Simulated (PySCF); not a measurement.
Isomers of C5H7N, mass 81.058 u with the commonest isotopes. Theory: B3LYP/def2-SVPD in PySCF (dipole) on a GFN2-xTB geometry, gas phase. One conformer each, none proved a minimum here; rigid rotors.

Question: Order these by dipole moment, smallest first.
A. `[CH2:1]=[N:2][C@:3]12[CH2:4][C@H:5]1[CH2:6]2` with C1–N2–C3–C4 -177°
B. `[CH2:1]=[CH:2][C:3](=[NH:4])[CH:5]=[CH2:6]` with C1–C2–C3–N4 0°, C2–C3–C5–C6 180°
C. `[H]/[N:2]=[CH:3]\[C@:4]12[CH2:5][C@H:6]1[CH2:7]2` with N2–C3–C4–C5 -179°
D. `[CH3:1]/[CH:2]=[CH:3]\[CH2:4][C:5]#[N:6]` with C2–C3–C4–C5 107°

Answer: A (1.37 D), B (1.99 D), C (2.75 D), D (4.22 D).

Question: Order these by out-of-plane moment Σ m c² = (Ia + Ib − Ic)/2, smallest first.
A. `[CH2:1]=[N:2][C@:3]12[CH2:4][C@H:5]1[CH2:6]2` with C1–N2–C3–C4 -177°
B. `[CH3:1]/[CH:2]=[CH:3]/[CH2:4][C:5]#[N:6]` with C2–C3–C4–C5 118°
C. `[CH2:1]=[CH:2][C:3](=[NH:4])[CH:5]=[CH2:6]` with C1–C2–C3–N4 0°, C2–C3–C5–C6 180°
D. `[CH3:1]/[CH:2]=[CH:3]\[CH2:4][C:5]#[N:6]` with C2–C3–C4–C5 107°

Answer: C (0.00 u·Å²), B (10.42 u·Å²), A (13.79 u·Å²), D (22.06 u·Å²).

Question: Order these by rotational constant C, smallest first.
A. `[CH3:1]/[CH:2]=[CH:3]\[CH2:4][C:5]#[N:6]` with C2–C3–C4–C5 107°
B. `[CH2:1]=[N:2][C@:3]12[CH2:4][C@H:5]1[CH2:6]2` with C1–N2–C3–C4 -177°
C. `[CH2:1]=[CH:2][C:3](=[NH:4])[CH:5]=[CH2:6]` with C1–C2–C3–N4 0°, C2–C3–C5–C6 180°
D. `[CH3:1]/[CH:2]=[CH:3]/[CH2:4][C:5]#[N:6]` with C2–C3–C4–C5 118°
E. `[H]/[N:2]=[CH:3]\[C@:4]12[CH2:5][C@H:6]1[CH2:7]2` with N2–C3–C4–C5 -179°

Answer: D (1459 MHz), A (1768 MHz), C (1854 MHz), E (2453 MHz), B (2577 MHz).

```
                 SMILES  point group  Ia (u·Å²)  Ib (u·Å²)  Ic (u·Å²)      κ  μa (D)  μb (D)  μc (D)
     C=N[C@]12C[C@H]1C2           C1      60.84     162.84     196.11  -0.82    0.09    1.34    0.31
[H]/N=C\[C@]12C[C@H]1C2           C1      61.57     172.23     206.03  -0.83    2.73    0.28    0.20
             C/C=C\CC#N           C1      60.75     269.18     285.82  -0.97    3.65    1.27    1.69
            C=CC(=N)C=C           Cs      50.78     221.79     272.57  -0.90    1.36    1.45    0.00
             C/C=C/CC#N           C1      42.01     325.25     346.41  -0.98    3.59    2.37    0.07
```

Cost: 5 timed runs behind this (TDDFT B3LYP/def2-SVPD; inputs of 13 atoms) took 16 to 36 s of wall time each (median 19 s), on one thread (processor not recorded).
